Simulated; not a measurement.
A geometry relaxed with PBE0-D3(BJ)/def2-TZVP, charge 0, multiplicity 2:

```xyz
5

C     -0.0361    -0.0368     0.0144
O      1.3137     0.0409     0.1039
H     -0.5394    -0.0643     0.9922
H     -0.3523     0.9084    -0.4696
H     -0.3859    -0.8482    -0.6409
```

Task: Write the SMILES and the bond lengths and angles.

Result: `C[O]`
Bond lengths (Å): C1–O2 1.355, C1–H3 1.100, C1–H4 1.108, C1–H5 1.100. Bond angles (°): O2–C1–H3 113.5, O2–C1–H4 105.3, O2–C1–H5 113.5, H3–C1–H4 106.2, H3–C1–H5 111.5, H4–C1–H5 106.2.
